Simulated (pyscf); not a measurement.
Optimised with ωB97X-D3(BJ)/def2-SVP in PySCF.

Task: Estimate by transition-state theory the rate constant of HO–Zn–Cl + H₂ → H₂O + Cl–ZnH (singlet surface; O–Zn, H–H broken, H–O, H–Zn formed) at 298 K, with ωB97M-D3(BJ)/def2-TZVP energies (ideal gas, 1 atm, RRHO with modes under 100 cm⁻¹ raised to 100, one conformer, R ln 2 for chiral ones without a mode under 150 cm⁻¹; no tunnelling).

Result: The electronic barrier is 21.7 kcal/mol and the thermal terms add +8.3, so ΔG‡ = 30.0 kcal/mol. With k_BT/h = 6.21e+12 s⁻¹ and RT = 0.592 kcal/mol, and a volume of 4.06e-20 cm³ per molecule at 1 atm, k = 2.8e-29 cm³ molecule⁻¹ s⁻¹. Wigner's tunnelling factor for 1237i cm⁻¹ would be 2.48, likely too low at so high a frequency. A shift of 1 kcal/mol in the barrier changes k by a factor 5.4. On the product side the descent ends in an adduct with a O–Zn contact (not fully relaxed), 12.9 kcal/mol under the separated species and 32.8 kcal/mol under the saddle at ωB97X-D3(BJ)/def2-TZVP. What is counted as broken (O–Zn) persists as a longer contact in the product adduct; parting that adduct is a step of its own. At the saddle Zn also has a short contact with the hydrogen that is moving to oxygen, which neither side keeps; the H–Zn bond formed is to the other hydrogen of H₂. This is the saddle that the search found; another between the same sides may lie lower. Elements up to Kr have no core potential and no relativistic terms here.
